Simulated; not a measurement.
Relaxation of C₂H₄NO (8 atoms, charge -1, multiplicity 1), to a largest force component of 0.02 eV/Å in at most 40 steps.

Method: RKS PBE-D4/def2-SVP.

```xyz
8
Properties=species:S:1:pos:R:3
C -0.027 0.945 -0.238
C 0.455 -0.432 0.211
N 1.490 -0.896 0.578
O -0.877 -1.290 0.101
H -0.499 0.874 -1.219
H -0.763 1.331 0.470
H 0.819 1.633 -0.289
H -0.598 -2.164 0.388
```

Question: Where does it end, and by what steps?

Answer: The forces met the threshold. Limits of this set-up: an anion without diffuse functions, the dipole of an ion depends on the origin. After 7 steps the energy has fallen by 0.167 eV; H8 moved furthest, 0.12 Å.

| step | energy less start (eV) | largest force component (eV/Å) | accepted |
| --- | --- | --- | --- |
| 0 | 0.0000 | 3.178 | yes |
| 1 | -0.1304 | 0.796 | yes |
| 2 | -0.1502 | 0.305 | yes |
| 3 | -0.1634 | 0.228 | yes |
| 4 | -0.1658 | 0.093 | yes |
| 5 | -0.1662 | 0.085 | yes |
| 6 | -0.1667 | 0.081 | yes |
| 7 | -0.1670 | 0.006 | yes |

```xyz
8
Properties=species:S:1:pos:R:3
C -0.037 0.931 -0.238
C 0.392 -0.481 0.199
N 1.489 -0.940 0.535
O -0.895 -1.277 0.134
H -0.486 0.935 -1.261
H -0.820 1.357 0.434
H 0.847 1.598 -0.230
H -0.490 -2.123 0.426
```

Whether the end is a true minimum wasn't checked by a vibrational analysis.

Run time: 7.4 s on 1 thread of Intel(R) Xeon(R) Platinum 8559C (Emerald Rapids), with other jobs on the host, peak memory 0.13 GiB.
